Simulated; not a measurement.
# How far each method lies from UCCSDT(Q) for B–GeH–O⁺, quartet

Geometry: that of the B–GeH–O, triplet, kept fixed.

```xyz
4

B     0.0000   -0.7741    1.8024
Ge    0.0000    0.2127    0.0397
O     0.0000   -0.5521   -1.4145
H     0.0000    1.7401    0.2613
```

Basis cc-pVDZ. Correlated methods freeze the noble-gas cores and the filled d shells of p-block atoms, which leaves 13 electrons in 44 orbitals. R marks a restricted (for open shells ROHF) determinant, U an unrestricted one. No spin–orbit coupling is included, and no scalar relativity.

Full CI isn't at hand for all of this; UCCSDT(Q) serves as the reference, and is uncertain by about the last step of the cluster series. The frozen core follows each run's orbitals, which can shift R against U totals by a few meV for light atoms and by up to 0.1 eV past Ca.

The UHF ⟨S²⟩ is 3.764, the T1 diagnostic (RCCSD) is 0.0355 and the largest doubles amplitude (RCCSD) is 0.048. The T1 diagnostic (UCCSD) is 0.0307.

```
   level  E − E(UHF) (eV)
    UMP2          -6.5053
   UCCSD          -7.5284
UCCSD(T)          -7.7531
```

(1) Estimate how far UCCSDT(Q) in cc-pVDZ lies from UCCSD(T). The table doesn't fix it; the size of (T) and the diagnostics are the guide.

(1) UCCSDT(Q) in cc-pVDZ lies 75 meV below UCCSD(T), which is 34 % of the (T) step (-225 meV). T1 is raised, and the rest is a large part of (T). The miss exceeds 1 kcal/mol.

The other levels:

```csv
level,E − E(UCCSDT(Q)) (meV),wall time
UCCSDT,23,–
```

Run but not shown, since their state, orbitals or frozen core can't be matched to the reference's or they repeat it: RHF, RMP2, RCCSD, RCCSD(T), BCCD(T), RCCSDT, RCCSDT(Q).
